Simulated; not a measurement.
Born–Oppenheimer molecular dynamics of BH4NO (7 atoms, charge 0, multiplicity 1). It goes on from the last frame of an earlier run, with new velocities.

Computed with an electronic-structure code, RKS PBE-D4/STO-3G.

```json
{
 "ensemble": "NVE (Milne-controlled integrator)",
 "time step": "1 fs",
 "steps asked": "150",
 "starting velocities drawn for": "500 K",
 "masses": "H 10 u",
 "seed": "825680"
}
```

Frames 5 fs apart, positions in Å, forces in eV/Å.

Velocities at 10 fs (Å/ps):

```
B 2.86 2.65 4.13
O -4.28 -0.18 -0.53
H 6.16 -5.23 -2.40
H 0.84 -0.23 -3.43
N -3.77 6.51 -2.01
H -2.02 1.44 -3.16
H 4.04 -7.68 8.19
```

```xyz
7
Properties=species:S:1:pos:R:3:forces:R:3 time_fs=10 energy_less_start_eV=0.120 T=314
B 0.016 0.039 -0.026 1.38 -0.90 1.87
O -0.021 0.035 1.384 -0.15 1.08 -0.36
H -0.933 0.432 1.702 0.29 -0.53 -0.35
H 1.135 -0.190 -0.433 -1.07 0.07 -0.17
N -1.128 0.061 -0.819 -2.18 0.37 -1.22
H -2.136 0.336 -0.588 1.13 -0.24 0.56
H -1.168 -0.273 -1.804 0.62 0.15 -0.34
7
Properties=species:S:1:pos:R:3:forces:R:3 time_fs=15 energy_less_start_eV=0.124 T=308
B 0.036 0.042 0.007 -1.16 -0.71 -0.80
O -0.037 0.040 1.379 2.10 0.16 0.01
H -0.908 0.404 1.689 -1.78 0.35 0.37
H 1.127 -0.191 -0.452 -0.84 0.05 0.03
N -1.156 0.097 -0.832 1.57 0.17 0.83
H -2.136 0.341 -0.596 -0.18 0.05 0.65
H -1.141 -0.311 -1.772 0.29 -0.07 -1.09
7
Properties=species:S:1:pos:R:3:forces:R:3 time_fs=20 energy_less_start_eV=0.113 T=325
B 0.035 0.030 0.024 -1.77 -0.34 -2.07
O -0.026 0.049 1.375 1.54 0.29 1.06
H -0.919 0.381 1.682 -1.29 0.17 0.29
H 1.099 -0.190 -0.469 -0.47 -0.08 0.06
N -1.161 0.135 -0.836 2.60 -0.46 0.28
H -2.139 0.347 -0.590 -0.56 0.02 0.55
H -1.108 -0.349 -1.761 -0.05 0.41 -0.16
7
Properties=species:S:1:pos:R:3:forces:R:3 time_fs=25 energy_less_start_eV=0.022 T=466
B 0.000 0.011 0.003 0.36 -0.10 0.40
O 0.006 0.062 1.385 -0.88 0.80 0.44
H -0.959 0.361 1.682 0.78 -0.42 -0.20
H 1.059 -0.191 -0.486 -0.23 -0.24 -0.08
N -1.128 0.166 -0.837 -0.95 -0.61 -1.13
H -2.151 0.352 -0.571 1.13 -0.35 0.02
H -1.076 -0.377 -1.756 -0.22 0.93 0.56
7
Properties=species:S:1:pos:R:3:forces:R:3 time_fs=30 energy_less_start_eV=0.116 T=321
B -0.029 -0.011 -0.011 1.73 0.21 2.34
O 0.027 0.087 1.401 -2.01 0.60 -0.73
H -0.982 0.333 1.678 1.51 -0.41 -0.20
H 1.014 -0.199 -0.505 0.23 -0.42 -0.20
N -1.109 0.187 -0.854 -2.53 -0.24 -0.78
H -2.139 0.350 -0.551 1.44 -0.41 -0.37
H -1.049 -0.384 -1.739 -0.38 0.67 -0.07
7
Properties=species:S:1:pos:R:3:forces:R:3 time_fs=35 energy_less_start_eV=0.063 T=403
B -0.026 -0.028 0.019 -0.22 0.77 0.07
O 0.020 0.121 1.407 -0.91 0.05 -0.62
H -0.973 0.295 1.670 0.41 0.02 0.19
H 0.975 -0.216 -0.528 0.76 -0.50 -0.08
N -1.125 0.203 -0.881 1.13 -0.04 1.65
H -2.096 0.338 -0.539 -0.63 -0.22 -0.16
H -1.031 -0.377 -1.725 -0.54 -0.08 -1.07
7
Properties=species:S:1:pos:R:3:forces:R:3 time_fs=40 energy_less_start_eV=0.168 T=241
B -0.024 -0.028 0.051 -0.52 0.69 -2.21
O 0.001 0.155 1.405 1.17 -0.31 -0.08
H -0.956 0.258 1.667 -1.55 0.41 0.77
H 0.952 -0.244 -0.552 0.63 -0.36 0.40
N -1.125 0.218 -0.884 2.86 -0.46 1.54
H -2.068 0.320 -0.530 -2.03 -0.07 0.19
H -1.026 -0.369 -1.734 -0.56 0.09 -0.60
7
Properties=species:S:1:pos:R:3:forces:R:3 time_fs=45 energy_less_start_eV=0.083 T=371
B -0.030 -0.014 0.041 1.26 0.13 -0.87
O -0.004 0.185 1.401 0.82 -0.35 -0.10
H -0.971 0.230 1.681 -1.06 0.39 0.53
H 0.945 -0.281 -0.568 0.43 -0.14 0.65
N -1.084 0.225 -0.863 -1.22 -0.80 -0.40
H -2.081 0.301 -0.519 0.03 -0.02 -0.31
H -1.034 -0.358 -1.755 -0.27 0.78 0.50
7
Properties=species:S:1:pos:R:3:forces:R:3 time_fs=50 energy_less_start_eV=0.129 T=300
B -0.010 0.003 0.014 1.48 -0.12 1.29
O 0.002 0.210 1.395 -0.85 -0.42 -0.02
H -1.008 0.212 1.706 0.99 0.36 -0.40
H 0.949 -0.322 -0.568 0.73 0.00 0.40
N -1.062 0.219 -0.848 -3.67 -0.69 -1.49
H -2.095 0.281 -0.514 1.31 0.08 -0.40
H -1.048 -0.329 -1.767 -0.01 0.80 0.61
7
Properties=species:S:1:pos:R:3:forces:R:3 time_fs=55 energy_less_start_eV=0.074 T=386
B 0.035 0.019 0.008 -1.65 0.07 0.32
O -0.003 0.228 1.390 -0.97 -0.48 0.32
H -1.024 0.202 1.723 1.63 0.41 -0.92
H 0.971 -0.362 -0.559 0.97 0.14 0.19
N -1.093 0.202 -0.853 0.18 -0.26 0.62
H -2.083 0.264 -0.518 -0.11 0.13 0.12
H -1.063 -0.283 -1.767 -0.05 -0.02 -0.64
7
Properties=species:S:1:pos:R:3:forces:R:3 time_fs=60 energy_less_start_eV=0.115 T=322
B 0.050 0.035 0.010 -2.10 -0.44 -0.58
O -0.020 0.240 1.388 0.46 -0.43 -0.02
H -1.005 0.202 1.719 0.37 0.41 -0.62
H 1.013 -0.399 -0.544 0.06 0.65 0.54
N -1.123 0.180 -0.850 3.04 -0.11 1.19
H -2.075 0.249 -0.518 -1.78 0.24 0.67
H -1.080 -0.236 -1.781 -0.07 -0.33 -1.18
7
Properties=species:S:1:pos:R:3:forces:R:3 time_fs=65 energy_less_start_eV=0.069 T=392
B 0.024 0.040 0.002 0.77 -1.19 0.23
O -0.030 0.245 1.385 2.04 -0.35 -0.81
H -0.979 0.212 1.701 -1.48 0.36 0.12
H 1.057 -0.419 -0.516 -1.12 1.15 0.80
N -1.110 0.155 -0.830 -0.30 -0.31 -0.68
H -2.101 0.240 -0.505 -0.01 0.20 0.17
H -1.097 -0.196 -1.819 0.10 0.15 0.17
```

Of the whole run (150 fs, mean temperature of the second half 383 K): The conserved energy stayed within 0.032 meV per atom of its start (net change -0.016 meV per atom), so the integration is sound. A run of 0.15 ps of so small a system gives no equilibrium averages. Limits of this set-up: minimal basis.

The run took 110 s on 1 thread of Arm Neoverse V1, on a shared host, peak memory 0.075 GiB.
